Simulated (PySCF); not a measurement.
Isomers of C5H9N, mass 83.073 u with the commonest isotopes. The calculation used PySCF 2.14.0, PBE0-D3(BJ)/def2-SVP geometry optimisation, gas phase. One conformer each, none proved a minimum here; rigid rotors.

Question: Order these by radius of gyration √(Σ m r²/M), largest first.
A. `[CH:1]#[C:2][CH2:3][N:4]([CH3:5])[CH3:6]` with C2–C3–N4–C5 -62° (3-dimethylamino-1-propyne)
B. `[CH3:1][C@H:2]1[CH:3]=[N:4][CH2:5][CH2:6]1` with C1–C2–C3–N4 138°, C3–N4–C5–C6 -14°, N4–C5–C6–C2 21°, C1–C2–C6–C5 -144°
C. `[CH2:1]=[CH:2][N:3]=[C:4]([CH3:5])[CH3:6]` with C1–C2–N3–C4 64°
D. `[CH:1]#[C:2][CH2:3][C@H:4]([CH3:5])[NH2:6]` with C2–C3–C4–C5 -177°, C3–C4–N6–H -57° and -174°

Answer: D (1.885 Å), A (1.857 Å), C (1.807 Å), B (1.619 Å).

Question: Order these by rotational constant B, largest first.
A. `[CH:1]#[C:2][CH2:3][C@H:4]([CH3:5])[NH2:6]` with C2–C3–C4–C5 -177°, C3–C4–N6–H -57° and -174°
B. `[CH2:1]=[CH:2][N:3]=[C:4]([CH3:5])[CH3:6]` with C1–C2–N3–C4 64°
C. `[CH:1]#[C:2][CH2:3][N:4]([CH3:5])[CH3:6]` with C2–C3–N4–C5 -62°
D. `[CH3:1][C@H:2]1[CH:3]=[N:4][CH2:5][CH2:6]1` with C1–C2–C3–N4 138°, C3–N4–C5–C6 -14°, N4–C5–C6–C2 21°, C1–C2–C6–C5 -144°

Answer: D (3237 MHz), B (2370 MHz), C (2163 MHz), A (2097 MHz).

Question: Order these by rotational constant C, largest first.
A. `[CH2:1]=[CH:2][N:3]=[C:4]([CH3:5])[CH3:6]` with C1–C2–N3–C4 64°
B. `[CH3:1][C@H:2]1[CH:3]=[N:4][CH2:5][CH2:6]1` with C1–C2–C3–N4 138°, C3–N4–C5–C6 -14°, N4–C5–C6–C2 21°, C1–C2–C6–C5 -144°
C. `[CH:1]#[C:2][CH2:3][N:4]([CH3:5])[CH3:6]` with C2–C3–N4–C5 -62°
D. `[CH:1]#[C:2][CH2:3][C@H:4]([CH3:5])[NH2:6]` with C2–C3–C4–C5 -177°, C3–C4–N6–H -57° and -174°

Answer: B (2435 MHz), A (1958 MHz), C (1823 MHz), D (1771 MHz).

```csv
SMILES,point group,Ia (u·Å²),Ib (u·Å²),Ic (u·Å²),κ,μa (D),μb (D),μc (D)
C#CCN(C)C,C1,62.06,233.63,277.23,-0.89,0.63,0.11,0.54
C#CC[C@H](C)N,C1,63.83,240.99,285.43,-0.89,0.43,0.17,1.10
C=CN=C(C)C,C1,70.86,213.24,258.12,-0.84,1.17,1.56,0.19
C[C@H]1C=NCC1,C1,72.03,156.13,207.57,-0.65,1.72,1.22,0.55
```

Time and hardware: 4 timed runs behind this (PBE0-D3(BJ)/def2-SVP geometry optimisation; inputs of 15 atoms) took 22 s to 2.5 min of wall time each, on one thread of AMD EPYC 7571 or AMD EPYC 9R14 (where recorded). Some hosts were shared with other jobs.
